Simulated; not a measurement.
CH$_{4}$O, triplet, at the geometry of the source list (a higher spin typed on purpose: for a closed-shell molecule this is an excited state); HF/3-21G.

Here is a job for the program.
Input:
```yaml
crystal:
  periodic: [false, false, false]
  atoms:
    - {symbol: C, position_ang: [-0.36290000, 0.00740000, 0.01720000]}
    - {symbol: O, position_ang: [0.90680000, -0.43770000, -0.39480000]}
    - {symbol: H, position_ang: [-0.49680000, -0.09510000, 1.09940000]}
    - {symbol: H, position_ang: [-1.08980000, -0.62370000, -0.49020000]}
    - {symbol: H, position_ang: [-0.53830000, 1.05070000, -0.26620000]}
    - {symbol: H, position_ang: [1.58100000, 0.09850000, 0.03460000]}
basis:
  gaussian:
    orbitals: 3-21G.json
hamiltonian:
  xc: hf
magnetization: {spin_polarized: true, initial_magnetization: 2}
```
The basis file holds 3-21G in the JSON format of the Basis Set Exchange.

Problem. Predict the main parts of the log of this run.

Solution. 
```
Functional definition: HF
290 factors; integrals over basis functions are off by at most 1.1e-3 eV
mean field evaluation 1: about -3103.1335 eV, gradient 1.1e1 eV
mean field evaluation 2: about -3103.6110 eV, gradient 1.1e1 eV
mean field evaluation 4: about -3105.2008 eV, gradient 3.0e0 eV
mean field evaluation 8: about -3105.5349 eV, gradient 8.1e-1 eV
mean field evaluation 16: about -3105.5712 eV, gradient 1.9e-5 eV
mean field -3105.57123405 eV, -114.1276378195 hartree, gradient 5.9e-5 eV, S^2 2.005910; 0 other end points of the search recorded, 0 dependent functions left out
reference -3105.57123405 eV, -114.1276378195 hartree; 10, 8 occupied and 16, 18 virtual orbitals, 290 factors
Total energy: -3105.57123405 eV, -114.1276378195 hartree
```
